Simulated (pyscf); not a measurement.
PySCF, gas phase, ωB97X-D3(BJ)/def2-SVP geometries.

Estimate the classical barrier height and the reaction energy of `[F][CH]([F])[O][SiH3]` -> `[OH][SiH3]` + `[F][C][F]` [singlet] at ωB97M-D3(BJ)/def2-TZVP. The step runs on the singlet surface, breaks C–O, C–H and forms H–O; take the reactant's lowest minimum found as zero.

ΔE‡ = 345.6 kJ/mol, ΔE = +247.0 kJ/mol. Zero-point energy shifts the barrier by -20.0 kJ/mol. It is a 1,1-elimination, with an imaginary mode of 1501i cm⁻¹. The same reactants have a lower exit, to O=CH–F + F–SiH₃ (barrier +128.5 kJ/mol at ωB97M-D3(BJ), against +345.6 kJ/mol here). One saddle was located; it need not be the lowest between these sides.
